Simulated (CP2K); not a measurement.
# SiPH5O (SMILES O[SiH2]P) at PM3

What is the vertical electron affinity of SiPH5O at PM3? 

Program for the calculation: CP2K 2026.2.

### 1 The system as given

SiPH5O has 8 atoms, charge 0, and is taken as a singlet. SMILES: `O[SiH2]P`. The shape is that of a GFN2-xTB optimisation. This is one conformer, not always the lowest.

Bond lengths: O1–Si2 1.624 Å, Si2–P3 2.248 Å, O1–H4 0.954 Å, Si2–H5 1.466 Å, Si2–H6 1.457 Å, P3–H7 1.380 Å, P3–H8 1.382 Å. Angles: O1–Si2–P3 108.8°, O1–Si2–H5 111.1°, O1–Si2–H6 101.9°, P3–Si2–H5 106.7°, P3–Si2–H6 115.7°, Si2–O1–H4 122.5°, Si2–P3–H7 95.1°, Si2–P3–H8 96.0°, H5–Si2–H6 112.5°, H7–P3–H8 92.7°.

### 2 Energy and forces at PM3

File mol.inp:

```
&GLOBAL
  PROJECT_NAME mol
  RUN_TYPE ENERGY_FORCE
  PRINT_LEVEL MEDIUM
&END GLOBAL

&FORCE_EVAL
  METHOD Quickstep
  &DFT
    &QS
      METHOD PM3
      EPS_DEFAULT 1.0E-10
      &SE
        &COULOMB
          CUTOFF [angstrom] 50
          RC_RANGE [angstrom] 0
        &END COULOMB
        &EXCHANGE
          CUTOFF [angstrom] 50
          RC_RANGE [angstrom] 0
        &END EXCHANGE
      &END SE
    &END QS
    &POISSON
      PERIODIC NONE
      POISSON_SOLVER ANALYTIC
    &END POISSON
    &SCF
      SCF_GUESS ATOMIC
      EPS_SCF 1.0E-06
      MAX_SCF 50
      &OT
        MINIMIZER DIIS
        PRECONDITIONER FULL_SINGLE_INVERSE
      &END OT
      &OUTER_SCF
        EPS_SCF 1.0E-06
        MAX_SCF 10
      &END OUTER_SCF
    &END SCF
    &PRINT
      &MOMENTS
        PERIODIC F
        REFERENCE COM
        MAX_MOMENT 1
      &END MOMENTS
      &MO_CUBES
        NLUMO 5
        NHOMO -1
        WRITE_CUBE F
      &END MO_CUBES
      &HIRSHFELD OFF
      &END HIRSHFELD
    &END PRINT
  &END DFT
  &SUBSYS
    &CELL
      ABC 20 19.6 18.7
      PERIODIC NONE
    &END CELL
    &COORD
      O     -1.682110     0.582490    -0.414440
      Si    -0.145180     0.669230     0.101880
      P      0.882930    -1.277370    -0.351210
      H     -1.925040     0.154920    -1.231570
      H      0.594740     1.713040    -0.613560
      H     -0.320090     0.977200     1.514930
      H      2.098530    -0.900930     0.183760
      H      0.496220    -1.918590     0.810210
    &END COORD
    &TOPOLOGY
      &CENTER_COORDINATES
      &END CENTER_COORDINATES
    &END TOPOLOGY
  &END SUBSYS
  &PRINT
    &FORCES ON
    &END FORCES
  &END PRINT
&END FORCE_EVAL
```

Run with:

```bash
$ OMP_NUM_THREADS=1 cp2k.psmp mol.inp > mol.out
```

Standard output, cut to the lines that bear on the results:

```text
CP2K| version string:                                       CP2K version 2026.2
[...]
 GLOBAL| Method name                                                        CP2K
[...]
 GLOBAL| Run type                                                   ENERGY_FORCE
[...]
                             - Atoms:                                          8
[...]
                             - Spherical basis functions:                     17
[...]
 Number of electrons:                                                         20
[...]
     1 OT DIIS     0.80E-01    0.0     0.40521456       -17.2743371621 -1.73E+01
[...]
    16 OT DIIS     0.80E-01    0.0     0.00000048       -20.7623746110 -8.65E-11
  *** SCF run converged in    16 steps ***
  Core-core repulsion energy [eV]:                            828.84446022672182
  Core Hamiltonian energy [eV]:                              -868.65498301665491
  Two-electron integral energy [eV]:                        -1050.32484504908257
  Electronic energy [eV]:                                   -1393.81740554119619
  Total energy [eV]:                                         -564.97294531447437
  Atomic reference energy [eV]:                               562.31296386397003
  Heat of formation [kcal/mol]:                               -61.34063433132754
[...]
 SE_DIPOLE| Moment [Debye]         -0.63174016      -0.34705808      -0.48230676
 SE_DIPOLE| Derivative [a.u.]       0.00000000       0.00000000       0.00000000
 *** WARNING in qs_scf_post_se.F:140 :: Printing of MO cube files not ***
 *** implemented for Semi-Empirical method.                           ***
 ENERGY| Total FORCE_EVAL ( QS ) energy [hartree]            -20.762374611041853
 FORCES| Atomic forces [hartree/bohr]
 FORCES|   Atom     x               y               z               |f|
 FORCES|      1 -5.69257046E-02 -5.08675840E-03 -2.47339265E-02   6.22750196E-02
 FORCES|      2  2.92136990E-02 -3.05545385E-03  1.37573438E-03   2.94052487E-02
 FORCES|      3  1.25115346E-02 -2.76678527E-03  1.88810940E-02   2.28186176E-02
 FORCES|      4  3.82878324E-03  5.82503770E-03  7.20799081E-03   1.00272517E-02
 FORCES|      5  7.17786186E-03  7.55050171E-03 -1.83007094E-03   1.05773785E-02
 FORCES|      6  5.52975768E-03  3.47497971E-03  1.32510928E-02   1.47731230E-02
 FORCES|      7 -2.06258539E-03 -4.12326169E-03 -6.36985652E-03   7.86324473E-03
 FORCES|      8  7.26653659E-04 -1.81825991E-03 -7.78205800E-03   8.02461971E-03
 FORCES| Sum     2.22044605E-16 -1.04083409E-16 -1.11022302E-16
 FORCES| Total atomic force                                       2.69189736E-16
[...]
```

Wall time 1.2 s (1 thread of Intel Xeon 6975P-C (Granite Rapids), shared host); peak memory 0.19 GiB.

### 3 The doublet anion at the same level

Changes to mol.inp since step 2:

```diff
@@ -1,3 +1,3 @@
 &GLOBAL
-  PROJECT_NAME mol
+  PROJECT mol
   RUN_TYPE ENERGY_FORCE
@@ -5,3 +5,2 @@
 &END GLOBAL
-
 &FORCE_EVAL
@@ -9,2 +8,5 @@
   &DFT
+    CHARGE -1
+    MULTIPLICITY 2
+    LSD T
     &QS
@@ -31,3 +33,3 @@
       MAX_SCF 50
-      &OT
+      &OT ON
         MINIMIZER DIIS
@@ -47,3 +49,3 @@
       &MO_CUBES
-        NLUMO 5
+        NLUMO 3
         NHOMO -1
@@ -57,3 +59,3 @@
     &CELL
-      ABC 20 19.6 18.7
+      ABC [angstrom] 20 19.6 18.7
       PERIODIC NONE
```

Run with:

```bash
$ OMP_NUM_THREADS=1 cp2k.psmp -i mol.inp -o mol.out
```

Standard output, cut to the lines that bear on the results:

```text
CP2K| version string:                                       CP2K version 2026.2
[...]
 GLOBAL| Method name                                                        CP2K
[...]
 GLOBAL| Run type                                                   ENERGY_FORCE
[...]
                             - Atoms:                                          8
[...]
                             - Spherical basis functions:                     17
[...]
 Number of electrons:                                                         11
[...]
     1 OT DIIS     0.80E-01    0.0     0.19174784       -17.3868281719 -1.74E+01
[...]
    46 OT DIIS     0.80E-01    0.0     0.00000085       -20.8016008149 -8.92E-11
  *** SCF run converged in    46 steps ***
  Core-core repulsion energy [eV]:                            828.84446022672182
  Core Hamiltonian energy [eV]:                              -894.57648262301745
  Two-electron integral energy [eV]:                        -1000.61664441683422
  Electronic energy [eV]:                                   -1394.88480483143462
  Total energy [eV]:                                         -566.04034460471280
  Atomic reference energy [eV]:                               562.31296386397003
  Heat of formation [kcal/mol]:                               -85.95544866983154
[...]
 *** WARNING in qs_scf_post_se.F:140 :: Printing of MO cube files not ***
 *** implemented for Semi-Empirical method.                           ***
 ENERGY| Total FORCE_EVAL ( QS ) energy [hartree]            -20.801600814944994
 FORCES| Atomic forces [hartree/bohr]
 FORCES|   Atom     x               y               z               |f|
 FORCES|      1 -7.69116193E-02  4.55466683E-03 -2.70895845E-02   8.16699931E-02
 FORCES|      2  5.45914901E-02 -2.06933315E-02  7.24060655E-03   5.88291692E-02
 FORCES|      3  1.03710456E-02 -1.06211363E-02  5.11880288E-03   1.57025242E-02
 FORCES|      4  1.00626942E-02  1.86096464E-03  8.35707682E-03   1.32121814E-02
 FORCES|      5  3.40567034E-03  1.62487233E-02 -3.29335043E-03   1.69252993E-02
 FORCES|      6 -5.19101564E-04  1.05673471E-02  1.57971784E-02   1.90128676E-02
 FORCES|      7  6.78078090E-04  1.66936544E-04 -3.49543243E-03   3.56450636E-03
 FORCES|      8 -1.67825744E-03 -2.08417056E-03 -2.63529725E-03   3.75567658E-03
 FORCES| Sum     3.60822483E-16  7.63278329E-17 -2.25514052E-16
 FORCES| Total atomic force                                       4.32290863E-16
[...]
```

It took 1.9 s on 1 thread of Intel Xeon 6975P-C (Granite Rapids), shared host; peak memory 0.19 GiB.

### 4 What came out

Level: PM3.

| quantity | value |
| --- | --- |
| singlet SiPH5O: total energy | -20.76237 Eh |
| singlet SiPH5O: dipole moment | 0.87 D |
| singlet SiPH5O: heat of formation at this unrelaxed shape | -61.3 kcal/mol |
| singlet SiPH5O: largest force on an atom | 3.202 eV/Å |
| doublet anion: total energy | -20.80160 Eh |
| doublet anion: heat of formation at this unrelaxed shape | -86.0 kcal/mol |
| doublet anion: largest force on an atom | 4.200 eV/Å |
| vertical electron affinity (to the doublet anion) | 1.067 eV |

What this shows: At fixed nuclei the extra electron is bound by 1.07 eV (103 kJ/mol). The largest force (singlet SiPH5O) is 3.20 eV/Å: the shape isn't a stationary point for this species at this level. A minimal valence basis can't be trusted even for the sign of an electron affinity.
